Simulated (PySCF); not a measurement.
PySCF job for CH2, SMILES [CH2], multiplicity 3, B3LYP/def2-TZVPD. Geometry: r2SCAN-D4/def2-TZVPD. The isomer is the one that the SMILES or the coordinates give; other isomers of the formula were not compared.

```python
import numpy as np
from pyscf import gto, scf, dft, lo
from pyscf.data import radii
from pyscf.prop.polarizability import uks as pol

mol = gto.M(
    atom='''
    C     0.00000000    0.00000000   -0.10522858
    H     0.00000000   -0.99370603    0.31568575
    H     0.00000000    0.99370603    0.31568575
    ''',
    basis='def2-TZVPD',
    charge=0,
    spin=2,
    max_memory=1600,
    verbose=4,
)
mf = dft.UKS(mol, xc='b3lyp').density_fit(auxbasis='def2-universal-jkfit')
mf.grids.level = 3
mf.conv_tol = 1e-10
mf.max_cycle = 100
mf.kernel()
fine, coarse = mf.grids, dft.Grids(mol).set(level=1).build(with_non0tab=True)
for _ in range(3):  # follow internal instabilities
    mf.grids = coarse
    mo, _, stable, _ = mf.stability(return_status=True, nroots=4)
    mf.grids = fine
    if stable:
        break
    mf.kernel(mf.make_rdm1(mo, mf.mo_occ))
mf.analyze()

# [left out here: the lines that compute and print the populations, bond orders and multipoles]
```

Output:

```
PySCF version 2.14.0

[INPUT] verbose = 4
[INPUT] num. atoms = 3
[INPUT] num. electrons = 8
[INPUT] charge = 0
[INPUT] spin (= nelec alpha-beta = 2S) = 2
[INPUT] symmetry False subgroup None
[INPUT] Mole.unit = angstrom
[INPUT] Symbol           X                Y                Z      unit          X                Y                Z       unit  Magmom
[INPUT]  1 C      0.000000000000   0.000000000000  -0.105228580000 AA    0.000000000000   0.000000000000  -0.198853196677 Bohr   0.0
[INPUT]  2 H      0.000000000000  -0.993706030000   0.315685750000 AA    0.000000000000  -1.877832245029   0.596559608928 Bohr   0.0
[INPUT]  3 H      0.000000000000   0.993706030000   0.315685750000 AA    0.000000000000   1.877832245029   0.596559608928 Bohr   0.0

nuclear repulsion = 6.15050144529157
number of shells = 23
number of NR pGTOs = 74
number of NR cGTOs = 55
basis = def2-TZVPD
ecp = {}


[settings echo left out]
init E= -39.0209165425544
  alpha nocc = 5  HOMO = -0.183920951507968  LUMO = 0.00619116215428051
  beta  nocc = 3  HOMO = -0.461805103469377  LUMO = -0.218479106285134

WARN: HOMO -0.183920951507968 >= LUMO -0.218479106285134

cycle= 1 E= -39.163495164502  delta_E= -0.143  |g|= 0.0771  |ddm|= 0.771
  alpha nocc = 5  HOMO = -0.246088655051356  LUMO = 0.0170464971046584
  beta  nocc = 3  HOMO = -0.441917320934017  LUMO = -0.103710480164139
  HOMO = -0.246088655051  LUMO = -0.103710480164  gap/eV = 3.87431
cycle= 2 E= -39.1690408450871  delta_E= -0.00555  |g|= 0.0188  |ddm|= 0.114
  alpha nocc = 5  HOMO = -0.253368291305904  LUMO = 0.0184393821987747
  beta  nocc = 3  HOMO = -0.443188969268821  LUMO = -0.10109011218734
  HOMO = -0.253368291306  LUMO = -0.101090112187  gap/eV = 4.14370
cycle= 3 E= -39.1693752384056  delta_E= -0.000334  |g|= 0.0127  |ddm|= 0.0443
  alpha nocc = 5  HOMO = -0.248831509840542  LUMO = 0.0191894437842528
  beta  nocc = 3  HOMO = -0.439730703758762  LUMO = -0.0957403660780898
  HOMO = -0.248831509841  LUMO = -0.0957403660781  gap/eV = 4.16582
cycle= 4 E= -39.1694714683202  delta_E= -9.62e-05  |g|= 0.0023  |ddm|= 0.013
  alpha nocc = 5  HOMO = -0.249695278284975  LUMO = 0.0190461773033483
  beta  nocc = 3  HOMO = -0.440459570655499  LUMO = -0.0959263984848207
  HOMO = -0.249695278285  LUMO = -0.0959263984848  gap/eV = 4.18426
cycle= 5 E= -39.1694768157924  delta_E= -5.35e-06  |g|= 0.000595  |ddm|= 0.00302
  alpha nocc = 5  HOMO = -0.249618289481564  LUMO = 0.019095499799981
  beta  nocc = 3  HOMO = -0.440249928189754  LUMO = -0.0958565196942125
  HOMO = -0.249618289482  LUMO = -0.0958565196942  gap/eV = 4.18407
cycle= 6 E= -39.1694771022943  delta_E= -2.87e-07  |g|= 0.000122  |ddm|= 0.000636
  alpha nocc = 5  HOMO = -0.24963532608151  LUMO = 0.0190896795740088
  beta  nocc = 3  HOMO = -0.440264897645246  LUMO = -0.0958681024854044
  HOMO = -0.249635326082  LUMO = -0.0958681024854  gap/eV = 4.18422
cycle= 7 E= -39.1694771155456  delta_E= -1.33e-08  |g|= 1.42e-05  |ddm|= 0.000164
  alpha nocc = 5  HOMO = -0.249634108418618  LUMO = 0.0190896127028424
  beta  nocc = 3  HOMO = -0.440267013518337  LUMO = -0.0958691774388143
  HOMO = -0.249634108419  LUMO = -0.0958691774388  gap/eV = 4.18416
cycle= 8 E= -39.1694771158334  delta_E= -2.88e-10  |g|= 2.78e-06  |ddm|= 2.89e-05
  alpha nocc = 5  HOMO = -0.249633810509899  LUMO = 0.0190897592389483
  beta  nocc = 3  HOMO = -0.440266599412293  LUMO = -0.0958688462395791
  HOMO = -0.24963381051  LUMO = -0.0958688462396  gap/eV = 4.18416
cycle= 9 E= -39.169477115844  delta_E= -1.06e-11  |g|= 3.47e-07  |ddm|= 5.26e-06
  alpha nocc = 5  HOMO = -0.24963389452094  LUMO = 0.0190897274820543
  beta  nocc = 3  HOMO = -0.440266811531373  LUMO = -0.0958689676701781
  HOMO = -0.249633894521  LUMO = -0.0958689676702  gap/eV = 4.18416
Extra cycle  E= -39.169477115844  delta_E= -4.26e-14  |g|= 1.18e-07  |ddm|= 4.7e-07
converged SCF energy = -39.169477115844  <S^2> = 2.0053505  2S+1 = 3.0035649
tot grids = 10128
uhf_internal: lowest eigs of H = [0.42527452 0.49594635 0.49744091 0.53005217]
<class 'pyscf.df.df_jk.DFUKS'> wavefunction is stable in the internal stability analysis
**** SCF Summaries ****
Total Energy =                         -39.169477115844010
Nuclear Repulsion Energy =               6.150501445291566
One-electron Energy =                  -63.958732186278766
Two-electron Energy =                   18.638753625143188
Two-electron Coulomb Energy =           24.729023167852624
DFT Exchange-Correlation Energy =       -6.090269542709438
HOMO-LUMO gap [eV] =                     4.184156780873152
**** MO energy ****
                             alpha | beta                alpha | beta
MO #1   energy= -10.219717984805   | -10.1908894621272  occ= 1 | 1
MO #2   energy= -0.683328803554748 | -0.608144787843891 occ= 1 | 1
MO #3   energy= -0.460694261121194 | -0.440266811531373 occ= 1 | 1
MO #4   energy= -0.284783413873782 | -0.0958689676701781 occ= 1 | 0
MO #5   energy= -0.24963389452094  | -0.0700677069329281 occ= 1 | 0
MO #6   energy= 0.0122782804287418 | 0.0190897274820543 occ= 0 | 0
MO #7   energy= 0.0821522737818183 | 0.0852228714846817 occ= 0 | 0
MO #8   energy= 0.100095731618193  | 0.109836958156198  occ= 0 | 0
MO #9   energy= 0.1373293838788    | 0.158166266032936  occ= 0 | 0
MO #10  energy= 0.154905611239579  | 0.162232037467198  occ= 0 | 0
MO #11  energy= 0.164546922398459  | 0.174448175464466  occ= 0 | 0
MO #12  energy= 0.170456430336621  | 0.193759127435861  occ= 0 | 0
MO #13  energy= 0.197227012260744  | 0.212716610178516  occ= 0 | 0
MO #14  energy= 0.199404508018823  | 0.216846062680217  occ= 0 | 0
MO #15  energy= 0.231875629887867  | 0.246539639339488  occ= 0 | 0
MO #16  energy= 0.293973748670404  | 0.298785116797244  occ= 0 | 0
MO #17  energy= 0.30876681813549   | 0.323656390187438  occ= 0 | 0
MO #18  energy= 0.311113452703139  | 0.324979936159848  occ= 0 | 0
MO #19  energy= 0.333427330149902  | 0.336375841338194  occ= 0 | 0
MO #20  energy= 0.378730114105675  | 0.402824584195011  occ= 0 | 0
MO #21  energy= 0.389479171636068  | 0.409407659023099  occ= 0 | 0
MO #22  energy= 0.44045810452597   | 0.447363333430431  occ= 0 | 0
MO #23  energy= 0.486161129853638  | 0.516259797002856  occ= 0 | 0
MO #24  energy= 0.668683105963368  | 0.68658399495741   occ= 0 | 0
MO #25  energy= 0.711578169923776  | 0.728343993890942  occ= 0 | 0
MO #26  energy= 0.776899980837776  | 0.813920685067202  occ= 0 | 0
MO #27  energy= 0.812080005906703  | 0.882277592057362  occ= 0 | 0
MO #28  energy= 0.812080479658903  | 0.886209127228404  occ= 0 | 0
MO #29  energy= 0.861144179426724  | 0.886364268701922  occ= 0 | 0
MO #30  energy= 0.969802452228592  | 1.00383986744445   occ= 0 | 0
MO #31  energy= 1.39024627646466   | 1.46565200728627   occ= 0 | 0
MO #32  energy= 1.51183347999445   | 1.5972607205912    occ= 0 | 0
MO #33  energy= 1.60642447853659   | 1.64732621691107   occ= 0 | 0
MO #34  energy= 1.70091989168704   | 1.72934183202591   occ= 0 | 0
MO #35  energy= 1.80461070403407   | 1.83070173325847   occ= 0 | 0
MO #36  energy= 1.81713792273029   | 1.83421953412627   occ= 0 | 0
MO #37  energy= 1.97330439945343   | 1.99809668787785   occ= 0 | 0
MO #38  energy= 2.05399918468224   | 2.07114352549673   occ= 0 | 0
MO #39  energy= 2.31078184530718   | 2.33835575235826   occ= 0 | 0
MO #40  energy= 2.33844308392269   | 2.35820528134731   occ= 0 | 0
MO #41  energy= 2.55334938239105   | 2.58565438098585   occ= 0 | 0
MO #42  energy= 2.59561709192469   | 2.62201761702611   occ= 0 | 0
MO #43  energy= 2.6402033639876    | 2.7473464055523    occ= 0 | 0
MO #44  energy= 2.66118731874187   | 2.76761650231634   occ= 0 | 0
MO #45  energy= 3.00713208291528   | 3.07609523767326   occ= 0 | 0
MO #46  energy= 3.03470498666155   | 3.10738362135529   occ= 0 | 0
MO #47  energy= 3.03575769319137   | 3.16542169851905   occ= 0 | 0
MO #48  energy= 3.04096040726083   | 3.16797295513808   occ= 0 | 0
MO #49  energy= 3.13790384959573   | 3.19957088171569   occ= 0 | 0
MO #50  energy= 3.22140779631158   | 3.2783923327815    occ= 0 | 0
MO #51  energy= 3.49873579401786   | 3.53003275730374   occ= 0 | 0
MO #52  energy= 3.51029614685297   | 3.56316648961829   occ= 0 | 0
MO #53  energy= 4.12311016703145   | 4.17218890500711   occ= 0 | 0
MO #54  energy= 4.43980064535238   | 4.47325008002327   occ= 0 | 0
MO #55  energy= 21.8665527809552   | 21.9007354351018   occ= 0 | 0

To work with the spin densities directly, `use mulliken_meta_spin()` only printing them here.

 ** Mulliken spin pop alpha/beta on meta-lowdin orthogonal AOs **
 ** Mulliken Spin Density (per AO)  **
spin_pop of  0 C 1s       -0.00002
spin_pop of  0 C 2s        0.17402
spin_pop of  0 C 3s        0.00179
spin_pop of  0 C 4s        0.00008
spin_pop of  0 C 5s        0.00000
spin_pop of  0 C 6s        0.00000
spin_pop of  0 C 2px       0.98681
spin_pop of  0 C 2py       0.03026
spin_pop of  0 C 2pz       0.84786
spin_pop of  0 C 3px       0.00581
spin_pop of  0 C 3py       0.00012
spin_pop of  0 C 3pz       0.00209
spin_pop of  0 C 4px       0.00064
spin_pop of  0 C 4py       0.00003
spin_pop of  0 C 4pz       0.00046
spin_pop of  0 C 3dxy     -0.00000
spin_pop of  0 C 3dyz     -0.00010
spin_pop of  0 C 3dz^2    -0.00010
spin_pop of  0 C 3dxz      0.00011
spin_pop of  0 C 3dx2-y2   -0.00093
spin_pop of  0 C 4dxy     -0.00000
spin_pop of  0 C 4dyz     -0.00002
spin_pop of  0 C 4dz^2     0.00001
spin_pop of  0 C 4dxz      0.00003
spin_pop of  0 C 4dx2-y2   -0.00007
spin_pop of  0 C 5dxy     -0.00000
spin_pop of  0 C 5dyz      0.00001
spin_pop of  0 C 5dz^2    -0.00000
spin_pop of  0 C 5dxz      0.00000
spin_pop of  0 C 5dx2-y2    0.00003
spin_pop of  0 C 4f-3     -0.00021
spin_pop of  0 C 4f-2     -0.00000
spin_pop of  0 C 4f-1     -0.00006
spin_pop of  0 C 4f+0      0.00005
spin_pop of  0 C 4f+1      0.00000
spin_pop of  0 C 4f+2      0.00012
spin_pop of  0 C 4f+3      0.00010
spin_pop of  1 H 1s       -0.02963
spin_pop of  1 H 2s        0.00040
spin_pop of  1 H 3s        0.00021
spin_pop of  1 H 2px       0.00205
spin_pop of  1 H 2py       0.00008
spin_pop of  1 H 2pz       0.00063
spin_pop of  1 H 3px       0.00120
spin_pop of  1 H 3py       0.00002
spin_pop of  1 H 3pz       0.00058
spin_pop of  2 H 1s       -0.02963
spin_pop of  2 H 2s        0.00040
spin_pop of  2 H 3s        0.00021
spin_pop of  2 H 2px       0.00205
spin_pop of  2 H 2py       0.00008
spin_pop of  2 H 2pz       0.00063
spin_pop of  2 H 3px       0.00120
spin_pop of  2 H 3py       0.00002
spin_pop of  2 H 3pz       0.00058
 ** Mulliken Spin Density (per atom)  **
spin density of  0 C =      2.04891
spin density of  1 H =     -0.02446
spin density of  2 H =     -0.02446
 ** Mulliken pop alpha/beta on meta-lowdin orthogonal AOs **
 ** Mulliken pop       alpha | beta **
pop of  0 C 1s        0.99994 | 0.99996
pop of  0 C 2s        0.70768 | 0.53366
pop of  0 C 3s        0.00322 | 0.00143
pop of  0 C 4s        0.00023 | 0.00015
pop of  0 C 5s        0.00001 | 0.00000
pop of  0 C 6s        0.00001 | 0.00000
pop of  0 C 2px       0.98681 | 0.00000
pop of  0 C 2py       0.57522 | 0.54497
pop of  0 C 2pz       0.87547 | 0.02760
pop of  0 C 3px       0.00581 | 0.00000
pop of  0 C 3py       0.00292 | 0.00280
pop of  0 C 3pz       0.00259 | 0.00050
pop of  0 C 4px       0.00064 | 0.00000
pop of  0 C 4py       0.00003 | 0.00000
pop of  0 C 4pz       0.00048 | 0.00002
pop of  0 C 3dxy     -0.00000 | 0.00000
pop of  0 C 3dyz      0.00140 | 0.00150
pop of  0 C 3dz^2     0.00005 | 0.00015
pop of  0 C 3dxz      0.00011 | 0.00000
pop of  0 C 3dx2-y2    0.00078 | 0.00171
pop of  0 C 4dxy     -0.00000 | 0.00000
pop of  0 C 4dyz      0.00000 | 0.00002
pop of  0 C 4dz^2     0.00004 | 0.00003
pop of  0 C 4dxz      0.00003 | 0.00000
pop of  0 C 4dx2-y2    0.00003 | 0.00011
pop of  0 C 5dxy     -0.00000 | 0.00000
pop of  0 C 5dyz      0.00002 | 0.00002
pop of  0 C 5dz^2     0.00002 | 0.00003
pop of  0 C 5dxz      0.00000 | 0.00000
pop of  0 C 5dx2-y2    0.00014 | 0.00011
pop of  0 C 4f-3      0.00020 | 0.00041
pop of  0 C 4f-2     -0.00000 | 0.00000
pop of  0 C 4f-1      0.00002 | 0.00008
pop of  0 C 4f+0      0.00012 | 0.00007
pop of  0 C 4f+1      0.00000 | 0.00000
pop of  0 C 4f+2      0.00030 | 0.00018
pop of  0 C 4f+3      0.00010 | 0.00000
pop of  1 H 1s        0.40733 | 0.43696
pop of  1 H 2s        0.00320 | 0.00280
pop of  1 H 3s        0.00165 | 0.00143
pop of  1 H 2px       0.00205 | 0.00000
pop of  1 H 2py       0.00060 | 0.00051
pop of  1 H 2pz       0.00089 | 0.00027
pop of  1 H 3px       0.00120 | 0.00000
pop of  1 H 3py       0.00023 | 0.00022
pop of  1 H 3pz       0.00064 | 0.00006
pop of  2 H 1s        0.40733 | 0.43696
pop of  2 H 2s        0.00320 | 0.00280
pop of  2 H 3s        0.00165 | 0.00143
pop of  2 H 2px       0.00205 | 0.00000
pop of  2 H 2py       0.00060 | 0.00051
pop of  2 H 2pz       0.00089 | 0.00027
pop of  2 H 3px       0.00120 | 0.00000
pop of  2 H 3py       0.00023 | 0.00022
pop of  2 H 3pz       0.00064 | 0.00006
In total             5.00000 | 3.00000
 [note: PySCF takes these on meta-Lowdin orbitals]
 ** Mulliken atomic charges   ( Nelec_alpha | Nelec_beta ) **
charge of  0C =     -0.27993  (     4.16442      2.11551 )
charge of  1H =      0.13996  (     0.41779      0.44225 )
charge of  2H =      0.13996  (     0.41779      0.44225 )
Dipole moment(X, Y, Z, Debye): -0.00000,  0.00000,  0.60045
Mulliken charges [-0.4301  0.2151  0.2151] spin [1.9544 0.0228 0.0228]
lowdin charges [ 0.1285 -0.0642 -0.0642] spin [1.7212 0.1394 0.1394]
meta_lowdin charges [-0.2799  0.14    0.14  ] spin [ 2.0489 -0.0245 -0.0245]
bond order C1-H2: Mayer 0.981, Wiberg (Lowdin) 1.255
bond order C1-H3: Mayer 0.981, Wiberg (Lowdin) 1.255
bond order H2-H3: Mayer 0.023, Wiberg (Lowdin) 0.183
dipole / D [-0.      0.      0.6004] traceless quadrupole (Buckingham) / D A [[-1.4513 -0.      0.    ]
 [-0.      2.1063  0.    ]
 [ 0.      0.     -0.655 ]]
ESP charges [-0.3665  0.1833  0.1833]
Isotropic polarizability 15.0754035295
Polarizability anisotropy 1.44855981263
```

The run converged.
